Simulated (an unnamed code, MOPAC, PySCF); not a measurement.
Dimer: H2O (SMILES O) (first 3 atoms) with C2H2 (SMILES C#C); geometry from B3LYP-D3(BJ)/def2-TZVP, rigid monomers moved along the line of their centres of mass till O1···H6 is 3.88 Å.
(charge 0, multiplicity 1):
| atom | x (Å) | y (Å) | z (Å) |
|---|---|---|---|
| O | 0.0845 | -0.3113 | -0.1099 |
| H | 0.9437 | -0.1383 | -0.5090 |
| H | -0.5401 | 0.2448 | -0.5874 |
| C | -0.1234 | -0.0243 | 4.8203 |
| C | -0.1566 | 0.1212 | 6.0093 |
| H | -0.0921 | -0.1476 | 3.7583 |
| H | -0.1872 | 0.2461 | 7.0639 |

Interaction energies are E(AB) − E(A) − E(B) at the monomers' geometry in the complex; basis-set methods are counterpoise corrected. Rows marked so take none.

Frozen-core correlation. CBS: X⁻³ extrapolation of the correlation energy, Hartree–Fock from the larger set. Rows in 3-21G, 6-31G* carry no dispersion term and start afresh at each structure (6-31G* with six Cartesian d functions). The state that AM1, PM6 reach isn't checked.

The values were computed with the unnamed code; MOPAC for AM1, PM6 (differences of heats of formation); PySCF for 3-21G rows, 6-31G* rows, the dispersion terms. Values without a source in brackets are computed.

Other levels give for the interaction energy: PBE/def2-TZVPPD -28.7; B3LYP/def2-TZVPPD -25.6; B3LYP-D3(BJ)/def2-TZVPPD -29.5; wB97M-V/def2-TZVPPD -31.3; CCSD(T)/CBS(aug-cc-pVDZ, aug-cc-pVTZ) -31.0 meV.

Problem. What do these common cheap choices give for the same quantity: AM1, PM6, HF/3-21G (no counterpoise), HF/6-31G*, BP86/6-31G* (no counterpoise), B3LYP/3-21G (no counterpoise), B3LYP/6-31G* (no counterpoise), M06-2X/6-31G* (no counterpoise)?

Solution. AM1 -13.3; PM6 -13.6; HF/3-21G (no counterpoise) -37.8; HF/6-31G* -32.7; BP86/6-31G* (no counterpoise) -34.9; B3LYP/3-21G (no counterpoise) -34.0; B3LYP/6-31G* (no counterpoise) -36.1; M06-2X/6-31G* (no counterpoise) -39.1 meV. They span -39.1 to -13.3 meV.
